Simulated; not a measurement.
Gas-phase enthalpy of formation at 298 K, by the atomisation route, of C[Si](C)(C)Cl (SMILES; C3H9ClSi, chloro(trimethyl)silane). Geometries: B3LYP-D3(BJ)/def2-TZVP minima from the program. Cores are frozen in the correlated levels unless marked. UHF or UKS for open shells. No spin-orbit coupling. Non-relativistic. CBS(X,Y): correlation extrapolated as X^-3; Hartree-Fock from the larger set. Thermal terms are rigid-rotor harmonic-oscillator values from B3LYP-D3(BJ) frequencies at 298.15 K and 1 atm. 1 Eh = 627.5095 kcal/mol.

```
species        count  E, CCSD(T)/CBS(cc-pV(T+d)Z,cc-pV(Q+d)Z) (Eh)  E, PBE/def2-TZVPD (Eh)  measured ΔHf at 0 K (kcal/mol)  H(298) - H(0) of the element (kcal/mol)
-------------  -----  -----------------------------------------------------  -------------------------------  ------------------------------  ---------------------------------------
C[Si](C)(C)Cl      1                                             -868.52181                       -869.07653                               -                                        -
C atom             3                                              -37.78949                        -37.79605                          169.98                                     0.25
Cl atom            1                                             -459.70714                       -459.95933                           28.59                                     1.10
H atom             9                                               -0.49995                         -0.49962                           51.63                                     1.01
Si atom            1                                             -288.93957                       -289.22297                          106.60                                     0.76
```

Molecule: zero-point energy 70.42, H(298) - H(0) 5.99 kcal/mol. The route leaves out scalar relativity and anharmonic zero-point terms, the atoms' spin-orbit terms, and in the frozen-core level the core correlation. Atomic data: G2/97 table in ASE, which holds older values for B and Si.

Measured: -84.3 kcal/mol (CRC Handbook, as tabulated in the package chemicals). This is an older compilation, not checked against later work.

### Question
Work out De, D0 and ΔHf at 0 and 298 K at both levels, and their errors against the measured value.

### Answer

The atoms' values sum to 1109.80 (0 K) and 11.70 (thermal), in kcal/mol.
- CCSD(T)/CBS(cc-pV(T+d)Z,cc-pV(Q+d)Z): De = 1259.46; D0 = 1259.46 - 70.42 = 1189.04; ΔHf(0 K) = 1109.80 - 1189.04 = -79.24; ΔHf(298 K) = -79.24 + 5.99 - 11.70 = -84.95; error -0.7.
- PBE/def2-TZVPD: De = 1260.98; D0 = 1260.98 - 70.42 = 1190.56; ΔHf(0 K) = 1109.80 - 1190.56 = -80.76; ΔHf(298 K) = -80.76 + 5.99 - 11.70 = -86.47; error -2.2.
